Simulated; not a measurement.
Rock-salt SrTe: band gap by level of theory

No measured value is used here.

```csv
level (code),value (eV),cell (Å³/atom)
LDA+SOC,1.29 (indirect),36.59
PBE,[?],36.59
PBE-D3(BJ),[?],36.18
r²SCAN,2.10,36.59
B3LYP (VWN-RPA form),2.95,36.59
HSE06,2.41,36.59
Hartree–Fock,7.69,36.59
G0W0@HSE06,3.31 ± 0.01,36.59
```

### Question
Complete the blanks.

### Answer

- PBE, value (eV): 1.70
- PBE-D3(BJ), value (eV): 1.66

Computed values are for a static lattice. Levels without +SOC have no spin–orbit coupling; where heavier elements are present it shifts gaps, mostly down, and can invert bands.  A ± on a computed value is a rough bar: the spread of its extrapolation, a floor set from checks against published values, or a statistical error. PBE-D3(BJ): the gap is read on the k mesh or supercell of the run alone and can be too large. G0W0@HSE06: GW on a hybrid start was not checked against another program. Values are at the measured cell; PBE-D3(BJ) at the level's own equilibrium cell. Cutoffs and k meshes differ between the levels. The program's density-functional and Hartree–Fock values are scalar-relativistic unless marked +SOC, with PAW data made under PBE.
